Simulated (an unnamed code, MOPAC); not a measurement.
Species: phosphine, PH₃ (charge 0, singlet). SMILES: P
Geometry: optimised at B3LYP-D3(BJ)/def2-TZVP (unnamed code).

Wanted: vertical ionisation energy to the doublet, in eV. Set-up: each state is the SCF solution reached for its charge and spin; dispersion terms only where a functional's name holds one; spin-orbit terms left out; UHF or UKS for open shells; non-relativistic; 6-31G* and kin with 6d, 5d where marked. Ab initio and DFT rows: single points at B3LYP-D3(BJ) geometries (unnamed code). Semi-empirical rows: differences of heats of formation at the shared geometry for vertical values.

```json
[
 {"species": "charge 1, doublet", "coefficient": "+1", "E at HF/6-31G* (unnamed code), Eh": "-342.09789", "E at PBE0/def2-TZVPD (unnamed code), Eh": "-342.63170", "heat of formation at PM3 (MOPAC), kcal/mol": "211.91"},
 {"species": "charge 0, singlet", "coefficient": "-1", "E at HF/6-31G* (unnamed code), Eh": "-342.44735", "E at PBE0/def2-TZVPD (unnamed code), Eh": "-343.01644", "heat of formation at PM3 (MOPAC), kcal/mol": "3.16"}
]
```

1 Eh = 27.2114 eV and 1 eV = 23.0605 kcal/mol.

Task: Compute it at each level from the table.

Result: 
- HF/6-31G*: the sum of coefficient times E is 0.34946 Eh, or 9.509 eV. Result: 9.51 eV.
- PBE0/def2-TZVPD: the sum of coefficient times E is 0.38474 Eh, or 10.469 eV. Result: 10.47 eV.
- PM3: the sum of coefficient times heat of formation is 208.75 kcal/mol, or 9.05 eV.
